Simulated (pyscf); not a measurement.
# Routes from PH₃ (SMILES P) + GeH₂ (SMILES [GeH2]) [singlet]

Candidate steps break at most two bonds and form at most two. Each was searched with GFN2-xTB (tblite) first. Single points on ωB97X-D3(BJ)/def2-SVP structures (PySCF, gas phase). Energies: ωB97M-D3(BJ)/def2-TZVP, kcal/mol, from the separated reactants, singlet surface; ΔG‡ with ideal gas, 1 atm, RRHO with modes under 100 cm⁻¹ raised to 100, one conformer, R ln 2 for chiral ones without a mode under 150 cm⁻¹.

| products | type | ΔE‡ | ΔE | ΔG‡ 298 K | ΔG‡ 900 K | ν‡ (cm⁻¹) |
|---|---|---|---|---|---|---|
| H₂P–GeH: [singlet] + H₂ | four-centre exchange | 10.0 | -7.6 | 19.6 | 38.7 | 1271i |
| H₂P–GeH₃ | insertion | 24.7 | -42.5 | 34.7 | 54.4 | 1261i |
| HP=GeH₂ + H₂ | concerted two-bond exchange | 30.7 | -5.9 | 40.0 | 58.4 | 794i |

Row 1: On the reactant side the descent ends in a complex, 7.8 kcal/mol under the separated species and 14.7 kcal/mol under the saddle at ωB97X-D3(BJ)/def2-TZVP. Row 2: On the reactant side the descent ends in an adduct with a Ge–P contact, 26.8 kcal/mol under the separated species and 45.3 kcal/mol under the saddle at ωB97X-D3(BJ)/def2-TZVP. Row 3: On the reactant side the descent ends in an adduct with a Ge–P contact, 26.8 kcal/mol under the separated species and 54.1 kcal/mol under the saddle at ωB97X-D3(BJ)/def2-TZVP. 

Plain bond fissions and candidates not yet searched are not listed, and one of them may be faster. Each barrier is that of the saddle found; lower ones may exist. Elements up to Kr have no core potential and no relativistic terms here.
